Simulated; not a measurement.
For cubic perovskite KNbO3 (cubic high-temperature phase), r²SCAN (plane waves, PAW) gives:

```
Property                         Result
------------------------------  -------
lattice constant a              3.996 Å
bulk modulus B0                 195 GPa
band gap at the measured cell   1.90 eV
elastic constant C11            424 GPa
elastic constant C44            101 GPa
Voigt–Reuss–Hill shear modulus  125 GPa
```

**Question.** What does HSE06 (plane waves, PAW) give for the same quantities?

**Answer.** 
- lattice constant a: 3.981 Å (decreases by 0.4 %)
- bulk modulus: 202 GPa (goes up by 3.6 %)
- band gap at the measured cell: 2.78 eV (rises by 0.88 eV)
- elastic constant C11: 436 GPa (increases by 2.8 %)
- elastic constant C44: 106 GPa (goes up by 5.0 %)
- Voigt–Reuss–Hill shear modulus: 130 GPa (goes up by 4.0 %)

Changes are worked out from the printed values.

Unless a cell is named, each level is at its own relaxed cell (r²SCAN 12.76, HSE06 12.62 Å³/atom).

Spin–orbit coupling is included only where a level's name says +SOC; with heavier elements it mostly lowers gaps and can invert bands. Density-functional gaps are differences of (generalised) Kohn–Sham levels.

Caveats: the relaxation could not lower the start's symmetry, so the cell can be a saddle point above a distorted one (r²SCAN, HSE06). The program's density-functional and Hartree–Fock values are scalar-relativistic unless marked +SOC, with PAW data made under PBE.
